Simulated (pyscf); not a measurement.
## Multi-bond step: HO–Be–Cl + HO–Si(Cl)(Cl)–Cl -> HO–Be–O–Si(Cl)(Cl)–Cl + hydrogen chloride (HCl)

Gas phase, singlet surface, charge 0. Bonds broken: Be1–Cl9, O2–H4, Si6–Cl7. Bonds formed: Be1–O2, H4–Cl7, Si6–Cl9. Optimised with ωB97X-D3(BJ)/def2-SVP in PySCF.

Transition state (Å):

```xyz
10

Be     1.0475    -1.2945     0.0936
O      0.9049    -0.0323     1.0086
O      1.8663    -2.3967    -0.3085
H      1.2278     0.8316     1.8839
H      2.7412    -2.6670    -0.0286
Si    -0.5972     0.6673     0.7571
Cl     0.6306     2.0397     2.5336
Cl    -2.1344     0.2941     2.0149
Cl    -0.9294    -0.9418    -0.7227
Cl    -0.8045     2.2812    -0.4411
```

One imaginary mode, 884i cm⁻¹; descent along it reached the two sides named, in the forms told below.

```json
[
 {"bond": "Be1–Cl9", "change": "breaks", "reactant side (Å)": "1.901", "saddle": "2.168", "product side": "3.7"},
 {"bond": "O2–H4", "change": "breaks", "reactant side (Å)": "0.969", "saddle": "1.271", "product side": "2.488"},
 {"bond": "Si6–Cl7", "change": "breaks", "reactant side (Å)": "2.046", "saddle": "2.559", "product side": "4.4"},
 {"bond": "Be1–O2", "change": "forms", "reactant side (Å)": "1.734", "saddle": "1.566", "product side": "1.471"},
 {"bond": "H4–Cl7", "change": "forms", "reactant side (Å)": "2.7", "saddle": "1.496", "product side": "1.286"},
 {"bond": "Si6–Cl9", "change": "forms", "reactant side (Å)": "3.2", "saddle": "2.211", "product side": "2.043"}
]
```

Electronic energies relative to the separated reactants (kcal/mol):

```tsv
level	barrier	reaction energy	reverse barrier
ωB97X-D3(BJ)/def2-TZVP	12.3	-1.7	14.0
PBE/def2-TZVP	11.3	-1.0	12.3
r²SCAN/def2-TZVP	12.6	-1.4	13.9
B3LYP-D3(BJ)/def2-TZVP	14.1	-3.5	17.6
PBE0-D3(BJ)/def2-TZVP	11.5	-1.4	12.9
M06-2X/def2-TZVP	15.2	-2.4	17.6
ωB97M-D3(BJ)/def2-TZVP	15.2	-2.2	17.4
HF/def2-TZVP	39.6	-2.8	42.3
```

With ωB97M-D3(BJ)/def2-TZVP energies and thermal terms (ideal gas, 1 atm, RRHO with modes under 100 cm⁻¹ raised to 100, one conformer, R ln 2 for chiral ones without a mode under 150 cm⁻¹), in kcal/mol:

| T (K) | ΔH‡ | ΔG‡ | ΔH | ΔG |
|---|---|---|---|---|
| 298 | 12.7 | 26.7 | -3.4 | -1.3 |
| 600 | 12.7 | 40.9 | -3.3 | +0.8 |
| 900 | 13.2 | 54.8 | -3.3 | +2.8 |
| 1200 | 13.7 | 68.7 | -3.2 | +4.9 |

On the reactant side the descent ends in an adduct with a Be–O contact, 14.6 kcal/mol under the separated species and 26.8 kcal/mol under the saddle at ωB97X-D3(BJ)/def2-TZVP. On the product side the descent ends in an adduct with a Be–Cl contact (not fully relaxed), 4.7 kcal/mol under the separated species and 18.7 kcal/mol under the saddle at ωB97X-D3(BJ)/def2-TZVP. What is counted as formed (Be–O) is already present as a longer contact in the reactant adduct; forming that adduct is a step of its own. The separated product HO–Be–O–SiCl₃ was optimised to a near-linear Be–O–Si chain that keeps two small imaginary modes (29i and 27i cm⁻¹), so it is not a true minimum, and the reaction energies, ΔH and above all ΔG are approximate. One saddle was located for the reaction; it need not be the lowest between these sides.
